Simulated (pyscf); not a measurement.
PySCF, gas phase, ωB97X-D3(BJ)/def2-SVP geometries.

Problem. H₃Si–AsH–GaH–AsH₂ (SMILES [SiH3][AsH][GaH][AsH2]) -> H₂As–GaH–AsH₂ (SMILES [AsH2][GaH][AsH2]) + SiH₂ (SMILES [SiH2]) [singlet]
Surface: singlet. Broken: As–Si, H–Si. Formed: As–H. Give ΔE‡ and ΔE from ωB97M-D3(BJ)/def2-TZVP, relative to the reactant's lowest minimum found.

Solution. ΔE‡ = 2.64 eV, ΔE = +2.75 eV. Zero-point energy shifts the barrier by -0.12 eV. It is a 1,1-elimination, with an imaginary mode of 693i cm⁻¹. On the product side the descent ends in an adduct with a As–Si contact, 0.61 eV under the separated species and 0.27 eV under the saddle at ωB97X-D3(BJ)/def2-TZVP. At ωB97M-D3(BJ) the saddle lies under the separated products, which points to a path from their complex (located at ωB97X-D3(BJ) alone), and parting the products costs more than the saddle. What is counted as broken (As–Si) persists as a longer contact in the product adduct; parting that adduct is a step of its own. At ωB97X-D3(BJ)/def2-TZVP the barrier from the zero used here is 2.89 eV. In H₃Si–AsH–GaH–AsH₂, Ga and Si sit close together across the As that they share; this is no dative bond from silicon, which has no lone pair there. This is the saddle that the search found; another between the same sides may lie lower. Elements up to Kr have no core potential and no relativistic terms here.
